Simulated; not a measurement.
Molecular dynamics, step by step

C$_{2}$H$_{4}$ClF, closed shell, BHLYP-D4/6-31G. Settings (timestep in fs, temperature in K; T counts 18 degrees of freedom):

```yaml
hamiltonian: {xc: {name: BHLYP}, dispersion: d4}
md: {n_steps: 40, timestep: 0.25, temperature: 1000, ensemble: nve, seed: 714, initial_velocities: maxwell_boltzmann}
```

Start, the saddle point found with PBE0-D4 in triple zeta (not stationary at another level):

```xyz
8
angstrom
Cl -1.4756 -1.5830 0.6281
C -0.2178 0.0892 -0.7168
H 0.0272 -0.7114 -1.3993
H -1.1279 0.6499 -0.8835
C 0.6663 0.4245 0.2963
F 0.4460 1.5548 0.9961
H 1.7068 0.1154 0.2818
H -0.0250 -0.5396 0.7974
```

| step | time (fs) | potential energy less the start (meV) | kinetic energy (meV) | T (K) |
| --- | --- | --- | --- | --- |
| 0 | 0.00 | 0.0 | 775.6 | 1000 |
| 2 | 0.50 | 31.9 | 743.8 | 959 |
| 4 | 1.00 | 77.2 | 698.8 | 901 |
| 6 | 1.50 | 123.2 | 652.9 | 842 |
| 8 | 2.00 | 157.8 | 618.5 | 797 |
| 10 | 2.50 | 171.1 | 605.2 | 780 |
| 12 | 3.00 | 156.9 | 619.5 | 799 |
| 14 | 3.50 | 112.9 | 663.4 | 855 |
| 16 | 4.00 | 41.9 | 734.4 | 947 |
| 18 | 4.50 | -49.4 | 825.4 | 1064 |
| 20 | 5.00 | -150.4 | 926.3 | 1194 |
| 22 | 5.50 | -249.8 | 1025.5 | 1322 |
| 24 | 6.00 | -339.0 | 1114.6 | 1437 |
| 26 | 6.50 | -416.8 | 1192.5 | 1538 |
| 28 | 7.00 | -492.3 | 1268.2 | 1635 |
| 30 | 7.50 | -581.6 | 1357.8 | 1751 |
| 32 | 8.00 | -699.4 | 1475.6 | 1903 |
| 34 | 8.50 | -846.7 | 1622.6 | 2092 |
| 36 | 9.00 | -1005.4 | 1780.7 | 2296 |
| 38 | 9.50 | -1144.1 | 1919.0 | 2474 |
| 40 | 10.00 | -1234.2 | 2008.8 | 2590 |

Step 12, positions (Å) and forces (eV/Å):

```json
{"atom": "Cl1", "x": "-1.482", "y": "-1.578", "z": "0.629", "Fx": "-0.379", "Fy": "-0.155", "Fz": "-0.318"}
{"atom": "C2", "x": "-0.225", "y": "0.044", "z": "-0.731", "Fx": "-1.492", "Fy": "2.522", "Fz": "0.346"}
{"atom": "H3", "x": "0.055", "y": "-0.760", "z": "-1.373", "Fx": "-0.110", "Fy": "-0.006", "Fz": "-0.357"}
{"atom": "H4", "x": "-1.152", "y": "0.695", "z": "-0.908", "Fx": "1.676", "Fy": "-1.585", "Fz": "0.073"}
{"atom": "C5", "x": "0.692", "y": "0.470", "z": "0.277", "Fx": "-0.260", "Fy": "-4.784", "Fz": "-1.046"}
{"atom": "F6", "x": "0.437", "y": "1.546", "z": "1.020", "Fx": "-0.276", "Fy": "1.902", "Fz": "0.788"}
{"atom": "H7", "x": "1.726", "y": "0.116", "z": "0.220", "Fx": "-0.357", "Fy": "0.806", "Fz": "-0.005"}
{"atom": "H8", "x": "0.108", "y": "-0.542", "z": "0.759", "Fx": "1.198", "Fy": "1.299", "Fz": "0.519"}
```

Step 26, positions (Å) and forces (eV/Å):

| atom | x | y | z | Fx | Fy | Fz |
| --- | --- | --- | --- | --- | --- | --- |
| Cl1 | -1.489 | -1.573 | 0.629 | 0.312 | 0.890 | -1.163 |
| C2 | -0.245 | 0.009 | -0.745 | 1.073 | -1.008 | 1.133 |
| H3 | 0.074 | -0.809 | -1.373 | -0.254 | 0.445 | -0.172 |
| H4 | -1.050 | 0.614 | -0.940 | -1.923 | 0.907 | -0.892 |
| C5 | 0.718 | 0.481 | 0.248 | -1.118 | -3.593 | 0.437 |
| F6 | 0.426 | 1.546 | 1.052 | -0.054 | 1.278 | -0.245 |
| H7 | 1.734 | 0.202 | 0.138 | 1.162 | 1.069 | -0.696 |
| H8 | 0.391 | -0.416 | 0.780 | 0.803 | 0.012 | 1.598 |

Step 34, positions (Å) and forces (eV/Å):

```tsv
atom	x	y	z	Fx	Fy	Fz
Cl1	-1.494	-1.568	0.628	0.781	1.354	-1.409
C2	-0.254	-0.011	-0.748	0.788	-1.742	1.694
H3	0.073	-0.818	-1.385	-0.163	0.354	-0.145
H4	-1.050	0.585	-0.995	-1.821	1.098	-0.844
C5	0.729	0.471	0.232	0.115	-1.234	0.625
F6	0.419	1.550	1.070	-0.018	0.822	-1.011
H7	1.783	0.305	0.062	0.259	1.331	-1.035
H8	0.602	-0.328	0.866	0.060	-1.983	2.126
```

Last step (40):

```json
{"atom": "Cl1", "x (Å)": "-1.4964", "y (Å)": "-1.5643", "z (Å)": "0.6256"}
{"atom": "C2", "x (Å)": "-0.2591", "y (Å)": "-0.0304", "z (Å)": "-0.7469"}
{"atom": "H3", "x (Å)": "0.0678", "y (Å)": "-0.8165", "z (Å)": "-1.3982"}
{"atom": "H4", "x (Å)": "-1.0947", "y (Å)": "0.5894", "z (Å)": "-1.0559"}
{"atom": "C5", "x (Å)": "0.7368", "y (Å)": "0.4594", "z (Å)": "0.2215"}
{"atom": "F6", "x (Å)": "0.4142", "y (Å)": "1.5539", "z (Å)": "1.0827"}
{"atom": "H7", "x (Å)": "1.8285", "y (Å)": "0.4144", "z (Å)": "-0.0204"}
{"atom": "H8", "x (Å)": "0.7632", "y (Å)": "-0.3036", "z (Å)": "0.9783"}
```

The run took about 33 s on 2 CPU threads of an Arm Neoverse V2 (shared host).
